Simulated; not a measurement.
Molecular dynamics of CH$_{6}$S

Input file:

```yaml
crystal:
  periodic: [false, false, false]
  atoms:
    - { symbol: C, position_ang: [0.111017, 0.313634, -1.379865] }
    - { symbol: S, position_ang: [0.38201, -1.154895, -0.207009] }
    - { symbol: H, position_ang: [-0.324141, -0.027469, -2.319805] }
    - { symbol: H, position_ang: [1.102601, 0.728976, -1.562999] }
    - { symbol: H, position_ang: [-0.521084, 1.065532, -0.906738] }
    - { symbol: H, position_ang: [-0.941798, -1.53233, -0.100444] }
    - { symbol: H, position_ang: [0.170495, 0.159634, 2.903449] }
    - { symbol: H, position_ang: [0.021, 0.446916, 3.57341] }
basis:
  gaussian: { orbitals: "6-31G" }
hamiltonian:
  xc: b3lyp
md:
  timestep: 0.5
  n_steps: 300
  ensemble: nve
  temperature: 300.0
  initial_velocities: maxwell_boltzmann
  seed: 675337
  masses: [{ species: H, mass: 2.014 }]
scf:
  lower_state_search: "off"
```

Run as:

```bash
$ dft run input.yaml --threads 1 --pin off --max-ram 2048MiB --backend cpu --events-out ev --progress --plain --runs-dir out
```

It starts from a relaxed structure.

Output, in part (step lines, the closing report, with atoms numbered from 0):

```
md step     0: t =     0.00 fs  T =   300.0 K  F+E_penalty+E_count = -11968.56753836 eV  E_kin = 0.232668 eV  conserved = -11968.33487036 eV  (11 SCF iters)
md step     1: t =     0.50 fs  T =   295.4 K  F+E_penalty+E_count = -11968.56388755 eV  E_kin = 0.229068 eV  conserved = -11968.33481907 eV  (18 SCF iters)
md step     2: t =     1.00 fs  T =   282.4 K  F+E_penalty+E_count = -11968.55369587 eV  E_kin = 0.218995 eV  conserved = -11968.33470132 eV  (18 SCF iters)
md step     3: t =     1.50 fs  T =   263.3 K  F+E_penalty+E_count = -11968.53877510 eV  E_kin = 0.204231 eV  conserved = -11968.33454383 eV  (18 SCF iters)
md step     4: t =     2.00 fs  T =   241.4 K  F+E_penalty+E_count = -11968.52157647 eV  E_kin = 0.187197 eV  conserved = -11968.33437902 eV  (18 SCF iters)
md step     5: t =     2.50 fs  T =   219.8 K  F+E_penalty+E_count = -11968.50468219 eV  E_kin = 0.170445 eV  conserved = -11968.33423763 eV  (18 SCF iters)
md step     6: t =     3.00 fs  T =   201.4 K  F+E_penalty+E_count = -11968.49032649 eV  E_kin = 0.156186 eV  conserved = -11968.33414026 eV  (12 SCF iters)
md step     7: t =     3.50 fs  T =   188.2 K  F+E_penalty+E_count = -11968.48005936 eV  E_kin = 0.145963 eV  conserved = -11968.33409601 eV  (12 SCF iters)
[... lines left out ...]
md step   297: t =   148.50 fs  T =   229.2 K  F+E_penalty+E_count = -11968.51238789 eV  E_kin = 0.177777 eV  conserved = -11968.33461074 eV  (18 SCF iters)
md step   298: t =   149.00 fs  T =   230.8 K  F+E_penalty+E_count = -11968.51356972 eV  E_kin = 0.178982 eV  conserved = -11968.33458801 eV  (18 SCF iters)
md step   299: t =   149.50 fs  T =   229.3 K  F+E_penalty+E_count = -11968.51235219 eV  E_kin = 0.177823 eV  conserved = -11968.33452918 eV  (18 SCF iters)
md step   300: t =   150.00 fs  T =   225.8 K  F+E_penalty+E_count = -11968.50961404 eV  E_kin = 0.175153 eV  conserved = -11968.33446062 eV  (18 SCF iters)
Total energy: -11968.50983224 eV, -439.8346237874 hartree
Atom 0 at     0.135382     0.410387    -1.121436 Å, force     0.796281    -1.300708    -0.503158 eV/Å
Atom 1 at     0.189513    -1.311991    -0.296401 Å, force    -0.014299     0.019879     0.107428 eV/Å
Atom 2 at     1.049991     0.530206    -1.712311 Å, force    -0.296075     0.130642    -0.033973 eV/Å
Atom 3 at     0.138398     1.078701    -0.305262 Å, force    -0.101951     0.989681     0.892617 eV/Å
Atom 4 at    -0.763431     0.475735    -1.703921 Å, force    -0.387051     0.264965    -0.362514 eV/Å
Atom 5 at     0.145336    -2.040342    -1.460766 Å, force     0.003480    -0.104906    -0.100548 eV/Å
Atom 6 at     0.613534     1.178140     3.299207 Å, force    -0.475338    -0.278554    -0.039770 eV/Å
Atom 7 at     1.242216     1.542558     3.351719 Å, force     0.474953     0.279001     0.039918 eV/Å
Dipole moment:    -0.018486     0.229994    -0.363363 e Å
```

The steps, from the saved trajectory:

```csv
time (fs),T (K),potential energy less start (eV),conserved less start (meV/atom)
0.0,300,0.000,0.00
5.0,184,0.090,0.08
10.0,179,0.095,0.07
15.0,232,0.053,0.02
20.0,183,0.091,0.06
25.0,182,0.092,0.08
30.0,247,0.042,0.04
35.0,199,0.079,0.06
40.0,155,0.114,0.09
45.0,205,0.074,0.05
50.0,164,0.106,0.07
55.0,202,0.077,0.05
60.0,212,0.069,0.07
65.0,197,0.080,0.06
70.0,179,0.094,0.04
75.0,207,0.072,0.04
80.0,153,0.115,0.09
85.0,231,0.054,0.01
90.0,229,0.056,0.03
95.0,177,0.096,0.08
100.0,205,0.074,0.02
105.0,210,0.070,0.02
110.0,156,0.112,0.09
115.0,211,0.069,0.04
120.0,254,0.036,0.01
125.0,162,0.107,0.09
130.0,194,0.082,0.05
135.0,187,0.088,0.05
140.0,185,0.090,0.07
145.0,189,0.087,0.07
150.0,226,0.058,0.05
```

The run went to its last step. The conserved energy stayed within 0.11 meV per atom of its start (net change 0.051 meV per atom), so the integration is sound. A run of 0.15 ps of so small a system gives no equilibrium averages. Limits of this set-up: no polarisation functions.

The same pairs are bonded in the first frame and the last. Pairs count as bonded within 1.25 times the sum of covalent radii (0.12 Å more for H–H).

Last frame:

```xyz
8
Properties=species:S:1:pos:R:3
C 0.135 0.410 -1.121
S 0.190 -1.312 -0.296
H 1.050 0.530 -1.712
H 0.138 1.079 -0.305
H -0.763 0.476 -1.704
H 0.145 -2.040 -1.461
H 0.614 1.178 3.299
H 1.242 1.543 3.352
```

Run time: 6.2 min on 1 CPU thread of a shared host.
